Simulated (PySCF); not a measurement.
PySCF input:

```python
from pyscf import gto, scf, dft

mol = gto.M(
    atom='''
    N    -0.00000000   -0.00000000   -0.61062678
    O     0.00000000    0.00000000    0.53429844
    ''',
    basis='def2-tzvpd',
    charge=0,
    spin=1,
    symmetry='C2v',
    verbose=4,
)

mf = scf.UHF(mol).density_fit(auxbasis='def2-universal-jkfit')
mf.conv_tol = 1e-9
mf.max_cycle = 100
mf.max_memory = 1500
mf.kernel()
if not mf.converged:
    mf = mf.newton()
    mf.kernel(mf.make_rdm1())
mf.analyze()
```

### Question
Which total energy does the run end on?

### Answer
-129.30391 Eh (HF/def2-TZVPD).
